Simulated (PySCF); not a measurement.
Gas-phase reaction: 3 BF3 + 2 C2H4 = 3 BHF2 + C3H4 (cyclic) + CHF3

Computed with PySCF and rigid-rotor harmonic-oscillator thermochemistry at 1 bar. 'Table' is the NASA 1993 thermochemical table (part measured, part estimated). † marks an energy on the PBE0/def2-TZVP geometry and frequencies. MP2 and CCSD(T) freeze the core. All species are closed-shell singlets. For this reaction the table lies outside the span of B3LYP, CCSD(T), M06-2X, MP2, PBE0, r2SCAN, ωB97M-V, ωB97X-V in their largest bases here; which side is off was not settled. MP2 isn't extrapolated to the basis-set limit; its ΔH°(298 K) is 676.8 kJ in def2-SVP and 675.2 kJ in def2-TZVPP. CCSD(T) isn't extrapolated to the basis-set limit; its ΔH°(298 K) is 676.4 kJ in def2-SVP and 677.1 kJ in def2-TZVPP. The harmonic model lacks anharmonicity and excited electronic states, which grow with temperature; levels with a mode under 35 cm⁻¹ are left out. The table's entry may be an old estimate for BHF2, C3H4 (cyclic), CHF3 (not checked at source).

log10 K (1 bar standard state):

| T (K) | table | BLYP/def2-TZVP† | CCSD(T)/def2-TZVPP† | MP2/def2-SVP† |
|---|---|---|---|---|
| 1000 | -34.0 | -32.5 | -33.6 | -33.6 |
| 1200 | -28.1 | -26.8 | -27.7 | -27.7 |
| 1600 | -20.6 | -19.7 | -20.3 | -20.3 |
| 1800 | -18.1 | -17.3 | -17.9 | -17.9 |
| 2500 | -12.5 | -11.9 | -12.3 | -12.3 |
Ten kJ in ΔG° is worth 0.52 decades in K at 1000 K and 0.21 at 2500 K.
